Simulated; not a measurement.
Rock-salt MgSe, treated with r²SCAN (PAW).

Settings: plane-wave cutoff 500 eV, 10×10×10 k mesh, gaussian smearing 0.02 eV, scalar-relativistic PAW data made under PBE.

Cell (relaxed at this level):

```cif
data_Mg4Se4
_chemical_formula_sum 'Mg4 Se4'
_space_group_name_H-M_alt 'Fm-3m'
_space_group_IT_number 225
_space_group_name_Hall '-F 4 2 3'
_cell_length_a 5.47214
_cell_length_b 5.47214
_cell_length_c 5.47214
_cell_angle_alpha 90.000
_cell_angle_beta 90.000
_cell_angle_gamma 90.000
loop_
_atom_site_label
_atom_site_type_symbol
_atom_site_symmetry_multiplicity
_atom_site_Wyckoff_symbol
_atom_site_fract_x
_atom_site_fract_y
_atom_site_fract_z
_atom_site_occupancy
Mg1 Mg 4 a 0.00000 0.00000 0.00000 1
Se1 Se 4 b 0.50000 0.50000 0.50000 1
```
(The calculation used a cell of 2 atoms; values per cell refer to that cell.)

Q: Estimate the band gap that the calculation returns.

A: 
band gap: 2.48 eV (on the SCF k mesh)

Spin–orbit coupling is not included.

Static lattice: no zero-point or thermal effects.
